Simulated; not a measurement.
A first try at vertical and adiabatic energies of changing the electron count of AlH4PSi, SMILES [AlH]1[SiH2][PH]1, using the program, Python API.

Input file `alh4psi.xyz`:
```text
7

Al   -1.16520   -0.59990   -0.52140
Si    0.35710    0.89820    0.46400
P     0.60890   -1.24530    0.73800
H    -2.40410   -0.83980   -1.46650
H     1.33130    1.51090   -0.47130
H    -0.15360    1.62890    1.64290
H     1.48690   -1.42090   -0.43140
```

The cells in order, each with its output:

```python
import itertools

import dft
from ase.data import atomic_numbers, covalent_radii
import numpy as np
```

```python
mol = dft.Crystal.molecule_from_extxyz('alh4psi.xyz')

job = mol.calculation().basis(gaussian='def2-SVP').functional('PBE0', dispersion='d3bj')
symbols = [site.symbol for site in mol.cartesian_sites]
start = np.array([site.position_ang for site in mol.cartesian_sites], dtype=float)
r = job.relax(force_tolerance=0.01, max_steps=30).run(threads=1, backend='cpu').report
end = np.array(r['positions_ang'])
```

```python
minimum = dft.Crystal.molecule()
for symbol, place in zip(symbols, end):
    minimum = minimum.atom(symbol, place.tolist())
ion = (
    minimum.calculation()
    .basis(gaussian='def2-SVP')
    .functional('PBE0', dispersion='d3bj')
    .charge(1)
    .spin('collinear', total=1)
)
vertical = ion.run(threads=1, backend='cpu').report
settled = ion.relax(force_tolerance=0.01, max_steps=80).run(outdir='tmp', threads=1, backend='cpu').report
print(f'vertical ionisation energy   {vertical["free_energy_ev"] - r["free_energy_ev"]:.3f} eV')
print(f'adiabatic, no zero point     {settled["free_energy_ev"] - r["free_energy_ev"]:.3f} eV')
print(f'relaxation energy of the ion {vertical["free_energy_ev"] - settled["free_energy_ev"]:.3f} eV')
ionised = np.array(settled['positions_ang'])
# pairs closer than 1.2 times the sum of covalent radii, before or after
radius = [covalent_radii[atomic_numbers[s]] for s in symbols]
span = lambda where, i, j: np.linalg.norm(where[i] - where[j])
bonded = [(i, j) for i, j in itertools.combinations(range(len(symbols)), 2) if min(span(end, i, j), span(ionised, i, j)) < 1.2 * (radius[i] + radius[j])]
print('pair        before    after (A)')
for i, j in bonded:
    print(f'{symbols[i]}{i}-{symbols[j]}{j}'.ljust(10), f'{span(end, i, j):8.4f} {span(ionised, i, j):8.4f}')
for first, second in list(itertools.combinations(bonded, 2)):
    shared = set(first) & set(second)
    if shared and symbols[(j := shared.pop())] != 'H':
        i, k = sorted((set(first) | set(second)) - {j})
        u, v = ionised[i] - ionised[j], ionised[k] - ionised[j]
        angle = np.degrees(np.arccos(np.clip(u @ v / np.linalg.norm(u) / np.linalg.norm(v), -1, 1)))
        print(f'final angle {symbols[i]}{i}-{symbols[j]}{j}-{symbols[k]}{k}: {angle:.2f} deg')
```

    Traceback (most recent call last):
      File "<cell 3>", line 12, in <module>
        settled = ion.relax(force_tolerance=0.01, max_steps=80).run(outdir='tmp', threads=1, backend='cpu').report
                  ~~~~~~~~~~~~~~~~~~~~~~~~~~~~~~~~~~~~~~~~~~~~~~~~~^^^^^^^^^^^^^^^^^^^^^^^^^^^^^^^^^^^^^^^^
    TypeError: Calculation.run() got an unexpected keyword argument 'outdir'

What is wrong, and how is it mended?

The fault: run() has no such keyword. Mended:

```diff
--- before
+++ after
@@
 start = np.array([site.position_ang for site in mol.cartesian_sites], dtype=float)
-r = job.relax(force_tolerance=0.01, max_steps=30).run(threads=1, backend='cpu').report
+r = job.relax(force_tolerance=0.01).run(threads=1, backend='cpu').report
 end = np.array(r['positions_ang'])
@@
 vertical = ion.run(threads=1, backend='cpu').report
-settled = ion.relax(force_tolerance=0.01, max_steps=80).run(outdir='tmp', threads=1, backend='cpu').report
+settled = ion.relax(force_tolerance=0.01, max_steps=80).run(threads=1, backend='cpu').report
 print(f'vertical ionisation energy   {vertical["free_energy_ev"] - r["free_energy_ev"]:.3f} eV')
```

The cells in order, each with its output:

(earlier cells as before)

**Cell 2**
```python
mol = dft.Crystal.molecule_from_extxyz('alh4psi.xyz')

job = mol.calculation().basis(gaussian='def2-SVP').functional('PBE0', dispersion='d3bj')
symbols = [site.symbol for site in mol.cartesian_sites]
start = np.array([site.position_ang for site in mol.cartesian_sites], dtype=float)
r = job.relax(force_tolerance=0.01).run(threads=1, backend='cpu').report
end = np.array(r['positions_ang'])
```

**Cell 3**
```python
minimum = dft.Crystal.molecule()
for symbol, place in zip(symbols, end):
    minimum = minimum.atom(symbol, place.tolist())
ion = (
    minimum.calculation()
    .basis(gaussian='def2-SVP')
    .functional('PBE0', dispersion='d3bj')
    .charge(1)
    .spin('collinear', total=1)
)
vertical = ion.run(threads=1, backend='cpu').report
settled = ion.relax(force_tolerance=0.01, max_steps=80).run(threads=1, backend='cpu').report
print(f'vertical ionisation energy   {vertical["free_energy_ev"] - r["free_energy_ev"]:.3f} eV')
print(f'adiabatic, no zero point     {settled["free_energy_ev"] - r["free_energy_ev"]:.3f} eV')
print(f'relaxation energy of the ion {vertical["free_energy_ev"] - settled["free_energy_ev"]:.3f} eV')
ionised = np.array(settled['positions_ang'])
# pairs closer than 1.2 times the sum of covalent radii, before or after
radius = [covalent_radii[atomic_numbers[s]] for s in symbols]
span = lambda where, i, j: np.linalg.norm(where[i] - where[j])
bonded = [(i, j) for i, j in itertools.combinations(range(len(symbols)), 2) if min(span(end, i, j), span(ionised, i, j)) < 1.2 * (radius[i] + radius[j])]
print('pair        before    after (A)')
for i, j in bonded:
    print(f'{symbols[i]}{i}-{symbols[j]}{j}'.ljust(10), f'{span(end, i, j):8.4f} {span(ionised, i, j):8.4f}')
for first, second in list(itertools.combinations(bonded, 2)):
    shared = set(first) & set(second)
    if shared and symbols[(j := shared.pop())] != 'H':
        i, k = sorted((set(first) | set(second)) - {j})
        u, v = ionised[i] - ionised[j], ionised[k] - ionised[j]
        angle = np.degrees(np.arccos(np.clip(u @ v / np.linalg.norm(u) / np.linalg.norm(v), -1, 1)))
        print(f'final angle {symbols[i]}{i}-{symbols[j]}{j}-{symbols[k]}{k}: {angle:.2f} deg')
```
Output:
```text
vertical ionisation energy   8.015 eV
adiabatic, no zero point     7.601 eV
relaxation energy of the ion 0.414 eV
pair        before    after (A)
Al0-Si1      2.3413   2.5735
Al0-P2       2.3227   2.3196
Al0-H3       1.5803   1.5625
Si1-P2       2.3417   2.2535
Si1-H4       1.4939   1.4831
Si1-H5       1.4937   1.4837
P2-H6        1.4525   1.4381
final angle Si1-Al0-P2: 54.55 deg
final angle Si1-Al0-H3: 151.10 deg
final angle Al0-Si1-P2: 56.98 deg
final angle Al0-Si1-H4: 121.57 deg
final angle Al0-Si1-H5: 110.07 deg
final angle P2-Al0-H3: 154.35 deg
final angle Al0-P2-Si1: 68.47 deg
final angle Al0-P2-H6: 87.77 deg
final angle P2-Si1-H4: 120.37 deg
final angle P2-Si1-H5: 114.38 deg
final angle Si1-P2-H6: 92.13 deg
final angle H4-Si1-H5: 118.61 deg
```

The energies are electronic: no zero-point or thermal terms, and the basis set is short of its limit. The product may relax into another structure. Each relaxation finds its nearest minimum, which needn't be the lowest. Finished in 68 s on 1 thread of Arm Neoverse V1, with other jobs on the host, peak memory 0.25 GiB.
